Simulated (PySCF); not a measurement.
Predicted microwave data (PySCF, PBE0-D3(BJ)/def2-SVP geometry optimisation, gas phase) for one isomer of C5H11Cl:

* Rotational constants: A = 3756, B = 2119, C = 1447 MHz
* Dipole components: |μa| = 1.73 D, |μb| = 0.99 D, |μc| = 0.30 D
* Inertial defect: -23.90 u·Å²
* κ: -0.42

Task: Which structure is it? (One computed conformer of each.)
A. `[CH3:1][CH:2]([CH3:3])[C@H:4]([CH3:5])[Cl:6]` with C1–C2–C4–C5 -178° (2-chloro-3-methylbutane)
B. 1-chloro-2,2-dimethylpropane, `CC(C)(C)CCl`
C. `[CH3:1][CH2:2][CH2:3][C@@H:4]([CH3:5])[Cl:6]` with C1–C2–C3–C4 -179°, C2–C3–C4–C5 176° (2-chloropentane)
D. `[CH3:1][CH2:2][CH2:3][CH2:4][CH2:5][Cl:6]` with C1–C2–C3–C4 179°, C2–C3–C4–C5 178°, C3–C4–C5–Cl6 -65°
E. `[CH3:1][CH2:2][C:3]([CH3:4])([CH3:5])[Cl:6]` with C1–C2–C3–C4 179° (2-chloro-2-methylbutane)
F. `[CH3:1][CH2:2][C@H:3]([CH3:4])[CH2:5][Cl:6]` with C1–C2–C3–C4 -168°, C2–C3–C5–Cl6 -172°

Result: A. It is CC(C)[C@H](C)Cl, an asymmetric top, point group C1. The candidates at the same level (rigid rotor, commonest isotopes):

| SMILES | A (MHz) | B (MHz) | C (MHz) | μa (D) | μb (D) | μc (D) | Δ (u·Å²) | point group | rotor |
| --- | --- | --- | --- | --- | --- | --- | --- | --- | --- |
| CCC(C)(C)Cl | 3041 | 2404 | 1936 | 0.93 | 1.80 | 0.00 | -115.43 | C1 | asymmetric top |
| CC(C)(C)CCl | 4398 | 1718 | 1713 | 1.73 | 0.73 | 0.00 | -113.97 | Cs | – |
| CC(C)[C@H](C)Cl | 3756 | 2119 | 1447 | 1.73 | 0.99 | 0.30 | -23.90 | C1 | asymmetric top |
| CCCCCCl | 6526 | 1048 | 954.9 | 0.99 | 1.59 | 0.37 | -30.23 | C1 | near-prolate asymmetric top |
| CC[C@H](C)CCl | 4494 | 1507 | 1208 | 1.99 | 0.01 | 0.47 | -29.44 | C1 | asymmetric top |
| CCC[C@@H](C)Cl | 4394 | 1523 | 1206 | 0.78 | 1.74 | 0.41 | -27.77 | C1 | asymmetric top |

`CCC(C)(C)Cl` has C 34 % too high; `CCC[C@@H](C)Cl` has B 28 % too low; `CC(C)(C)CCl` has B 19 % too low; `CCCCCCl` has A 74 % too high; `CC[C@H](C)CCl` has B 29 % too low. No structure here is proved a minimum.

Cost: 6 timed runs behind this (PBE0-D3(BJ)/def2-SVP geometry optimisation; inputs of 17 atoms) needed 30 to 64 s of wall time each (median 36 s), on one thread of various Arm Neoverse and Intel Xeon processors. The hosts were shared, so the times are rough.
